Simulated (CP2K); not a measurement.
# doublet [C2H4O2]+ at 4 levels

Wanted: a comparison of 4 runs (AM1, PM3, PM6, GFN1-xTB) of doublet [C2H4O2]+. 

The calculation is run with CP2K 2026.2.

4 further runs of the same task are left out: 4 that didn't finish.

### 1 The structure to begin with

[C2H4O2]+ has 8 atoms, charge +1, and is taken as a doublet. As SMILES of the parent species, `O=CCO`. The shape is that of a PBE0-D4/def2-TZVP optimisation. That shape belongs to the parent species and isn't relaxed for this state.

Bond lengths: O1–C2 1.203 Å, C2–C3 1.497 Å, C3–O4 1.387 Å, C2–H5 1.108 Å, C3–H6 1.102 Å, C3–H7 1.102 Å, O4–H8 0.969 Å. Angles: O1–C2–C3 121.7°, C2–C3–O4 112.2°, O1–C2–H5 121.6°, C3–C2–H5 116.7°, C2–C3–H6 107.5°, C2–C3–H7 107.6°, O4–C3–H6 111.6°, O4–C3–H7 111.6°, C3–O4–H8 105.9°, H6–C3–H7 106.0°.

### 2 A single-point energy at AM1 (run 1)

molecule.xyz reads:

```xyz
8

O     -0.677400    -0.184900    -1.577900
C      0.186000     0.292000    -0.889600
C      0.244700     0.041200     0.584700
O     -0.787900    -0.777200     1.017500
H      0.977600     0.938900    -1.315800
H      1.230800    -0.397100     0.808100
H      0.225200     1.020400     1.089600
H     -1.306900    -0.990500     0.227600
```

qs.inp reads:

```
&GLOBAL
  PROJECT_NAME qs
  RUN_TYPE ENERGY
  PRINT_LEVEL MEDIUM
&END

&FORCE_EVAL
  METHOD QUICKSTEP
  &DFT
    CHARGE 1
    MULTIPLICITY 2
    UKS T
    &QS
      METHOD AM1
      EPS_DEFAULT 1.0E-10
      &SE
        &COULOMB
          CUTOFF [angstrom] 50
          RC_RANGE [angstrom] 0
        &END
        &EXCHANGE
          CUTOFF [angstrom] 50
          RC_RANGE [angstrom] 0
        &END
      &END
    &END
    &POISSON
      PERIODIC NONE
      POISSON_SOLVER ANALYTIC
    &END
    &SCF
      SCF_GUESS ATOMIC
      EPS_SCF 1.0E-07
      MAX_SCF 100
      ADDED_MOS 2
      &DIAGONALIZATION
        ALGORITHM STANDARD
      &END
      &MIXING
        METHOD DIRECT_P_MIXING
        ALPHA 0.4
      &END
    &END
    &PRINT
      &MOMENTS
        PERIODIC F
        REFERENCE COM
        MAX_MOMENT 1
      &END
      &MO ON
        ENERGIES T
        OCCUPATION_NUMBERS T
        NDIGITS 6
        &EACH
          QS_SCF 0
        &END
        ADD_LAST NUMERIC
      &END
      &HIRSHFELD OFF
      &END
    &END
  &END
  &SUBSYS
    &CELL
      ABC 14.5 14 14.7
      PERIODIC NONE
    &END
    &TOPOLOGY
      COORD_FILE_NAME molecule.xyz
      COORD_FILE_FORMAT XYZ
      &CENTER_COORDINATES
      &END
    &END
  &END
&END
```

Run with:

```sh
$ OMP_NUM_THREADS=1 cp2k.psmp -i qs.inp -o qs.out
```

The program printed:

```text
CP2K| version string:                                       CP2K version 2026.2
[...]
 GLOBAL| Method name                                                        CP2K
[...]
 GLOBAL| Run type                                                         ENERGY
[...]
                             - Atoms:                                          8
[...]
                             - Spherical basis functions:                     20
[...]
 Number of electrons:                                                         12
[...]
     1 P_Mix/Diag. 0.40E+00    0.0     0.33883584       -28.1161356954 -2.81E+01
[...]
    29 DIIS/Diag.  0.95E-07    0.0     0.00000010       -34.5973451226 -2.13E-13
  *** SCF run converged in    29 steps ***
  Core-core repulsion energy [eV]:                           1581.46826873106806
  Core Hamiltonian energy [eV]:                             -1501.44646123603115
  Two-electron integral energy [eV]:                        -2042.92689208765523
  Electronic energy [eV]:                                   -2522.90990727985900
  Total energy [eV]:                                         -941.44163854879059
  Atomic reference energy [eV]:                               948.44018885249727
  Heat of formation [kcal/mol]:                               161.39041681951110
[...]
 SE_DIPOLE| Moment [Debye]         -3.17077263      -2.80192193       2.79419857
 SE_DIPOLE| Derivative [a.u.]       0.00000000       0.00000000       0.00000000
 ENERGY| Total FORCE_EVAL ( QS ) energy [hartree]            -34.597345122598760
[...]
```

Run time: 0.32 s. Hardware: 1 thread of Arm Neoverse V1, shared host.

### 3 A single-point energy at PM3 (run 2)

job.inp reads:

```
&GLOBAL
  PROJECT job
  RUN_TYPE ENERGY
  PRINT_LEVEL MEDIUM
&END GLOBAL
&FORCE_EVAL
  METHOD QS
  &DFT
    CHARGE 1
    MULTIPLICITY 2
    UKS T
    ! Quickstep
    &QS
      METHOD PM3
      EPS_DEFAULT 1.0E-10
      &SE
        &COULOMB
          CUTOFF [angstrom] 50
          RC_RANGE [angstrom] 0
        &END COULOMB
        &EXCHANGE
          CUTOFF [angstrom] 50
          RC_RANGE [angstrom] 0
        &END EXCHANGE
      &END SE
    &END QS
    &POISSON
      PERIODIC NONE
      POISSON_SOLVER ANALYTIC
    &END POISSON
    ! self-consistent field
    &SCF
      SCF_GUESS ATOMIC
      EPS_SCF 1.0E-07
      MAX_SCF 100
      ADDED_MOS 4
      &DIAGONALIZATION
        ALGORITHM STANDARD
      &END DIAGONALIZATION
      &MIXING
        METHOD DIRECT_P_MIXING
        ALPHA 0.4
      &END MIXING
    &END SCF
    &PRINT
      &MOMENTS
        PERIODIC F
        REFERENCE COM
        MAX_MOMENT 1
      &END MOMENTS
      &MO ON
        ENERGIES T
        OCCUPATION_NUMBERS T
        NDIGITS 6
        &EACH
          QS_SCF 0
        &END EACH
        ADD_LAST NUMERIC
      &END MO
      &HIRSHFELD OFF
      &END HIRSHFELD
    &END PRINT
  &END DFT
  ! structure
  &SUBSYS
    ! box in angstrom
    &CELL
      ABC 10.5 10 10.7
      PERIODIC NONE
    &END CELL
    &COORD
      O     -0.677400    -0.184900    -1.577900
      C      0.186000     0.292000    -0.889600
      C      0.244700     0.041200     0.584700
      O     -0.787900    -0.777200     1.017500
      H      0.977600     0.938900    -1.315800
      H      1.230800    -0.397100     0.808100
      H      0.225200     1.020400     1.089600
      H     -1.306900    -0.990500     0.227600
    &END COORD
    &TOPOLOGY
      &CENTER_COORDINATES
      &END CENTER_COORDINATES
    &END TOPOLOGY
  &END SUBSYS
&END FORCE_EVAL
```

Run with:

```sh
$ OMP_NUM_THREADS=1 cp2k.psmp job.inp > job.out
```

The program printed:

```text
CP2K| version string:                                       CP2K version 2026.2
[...]
 GLOBAL| Method name                                                        CP2K
[...]
 GLOBAL| Run type                                                         ENERGY
[...]
                             - Atoms:                                          8
[...]
                             - Spherical basis functions:                     20
[...]
 Number of electrons:                                                         12
[...]
     1 P_Mix/Diag. 0.40E+00    0.0     0.34391450       -25.9158938617 -2.59E+01
[...]
    32 DIIS/Diag.  0.92E-07    0.0     0.00000009       -32.1619861948 -1.56E-13
  *** SCF run converged in    32 steps ***
  Core-core repulsion energy [eV]:                           1574.41000280599883
  Core Hamiltonian energy [eV]:                             -1373.25047781583385
  Two-electron integral energy [eV]:                        -2152.66335385450520
  Electronic energy [eV]:                                   -2449.58215474308645
  Total energy [eV]:                                         -875.17215193708762
  Atomic reference energy [eV]:                               882.46138385249731
  Heat of formation [kcal/mol]:                               168.09369456114018
[...]
 SE_DIPOLE| Moment [Debye]         -1.68664237      -0.46418069      -3.68008936
 SE_DIPOLE| Derivative [a.u.]       0.00000000       0.00000000       0.00000000
 ENERGY| Total FORCE_EVAL ( QS ) energy [hartree]            -32.161986194841177
[...]
```

Wall time 0.34 s (1 thread of Arm Neoverse V1, shared host).

Run 3 isn't shown in full; the table further down has it.

### 4 A single-point energy at GFN1-xTB (run 4)

job.inp reads:

```
&global
 project job
 run_type ENERGY
 print_level MEDIUM
&end
&force_eval
 method QUICKSTEP
 &dft
  charge 1
  multiplicity 2
  spin_polarized T
  # Quickstep
  &qs
   method XTB
   eps_default 1.0E-10
   &xtb
    gfn_type 1
    check_atomic_charges F
   &end
  &end
  # no periodic images
  &poisson
   periodic NONE
   poisson_solver ANALYTIC
  &end
  &scf
   scf_guess ATOMIC
   eps_scf 1.0E-06
   max_scf 40
   &ot
    minimizer CG
    preconditioner FULL_SINGLE_INVERSE
   &end
   &outer_scf
    eps_scf 1.0E-06
    max_scf 10
   &end
  &end
  &print
   &moments
    periodic F
    reference COM
    max_moment 1
   &end
   &mo_cubes
    nlumo 3
    nhomo -1
    write_cube F
   &end
   &hirshfeld OFF
   &end
  &end
 &end
 # atoms, cell and kinds
 &subsys
  &cell
   abc 12.5 12 12.7
   periodic NONE
  &end
  &coord
   O      5.610650     5.800150     5.016250
   C      6.474050     6.277050     5.704550
   C      6.532750     6.026250     7.178850
   O      5.500150     5.207850     7.611650
   H      7.265650     6.923950     5.278350
   H      7.518850     5.587950     7.402250
   H      6.513250     7.005450     7.683750
   H      4.981150     4.994550     6.821750
  &end
 &end
&end
```

Run with:

```sh
$ OMP_NUM_THREADS=1 cp2k.psmp -i job.inp -o job.out
```

The program printed:

```text
CP2K| version string:                                       CP2K version 2026.2
[...]
 GLOBAL| Method name                                                        CP2K
[...]
 GLOBAL| Run type                                                         ENERGY
[...]
                             - Atoms:                                          8
[...]
                             - Spherical basis functions:                     24
[...]
 Number of electrons:                                                         12
[...]
     1 OT CG       0.80E-01    0.0     0.13623436       -14.6861702788 -1.47E+01
[...]
     4 OT CG       0.20E+00    0.0     0.00000089       -15.1414729857 -6.19E-10
  *** SCF run converged in     4 steps ***
[...]
 TB_DIPOLE| Moment [Debye]          3.83667980       2.44471039       0.35849863
 TB_DIPOLE| Derivative [a.u.]       0.00000000       0.00000000       0.00000000
[...]
 ENERGY| Total FORCE_EVAL ( QS ) energy [hartree]            -15.141472985665743
[...]
```

Wall time 1.2 s (1 thread of Arm Neoverse V1, shared host).

### 5 All runs side by side

| run | level | cell | vacuum round the molecule | energy (Eh) | HOMO energy (eV) | heat of formation (kcal/mol) | wall time |
| --- | --- | --- | --- | --- | --- | --- | --- |
| 1 | AM1 | (14.5, 14, 14.7) | 6 | -34.597345 | -17.19 | 161.4 | 0.32 s |
| 2 | PM3 | (10.5, 10, 10.7) | 4 | -32.161986 | -17.04 | 168.1 | 0.34 s |
| 3 | PM6 | (12.5, 12, 12.7) | 5 | -32.023009 | – | 167.9 | 1 s |
| 4 | GFN1-xTB | (12.5, 12, 12.7) | 5 | -15.141473 | -20.38 | – | 1.2 s |

### 6 Outcome

| quantity | value |
| --- | --- |
| run 4: total energy | -15.14147 Eh |
| run 4: HOMO energy (highest over α and β) | -20.38 eV |
| run 4: dispersion energy | -4.58 kJ/mol |

**Reading.** Force-field and semi-empirical energies have zeros of their own, so their totals don't compare. All runs together took 2.9 s, the longest 1.2 s.
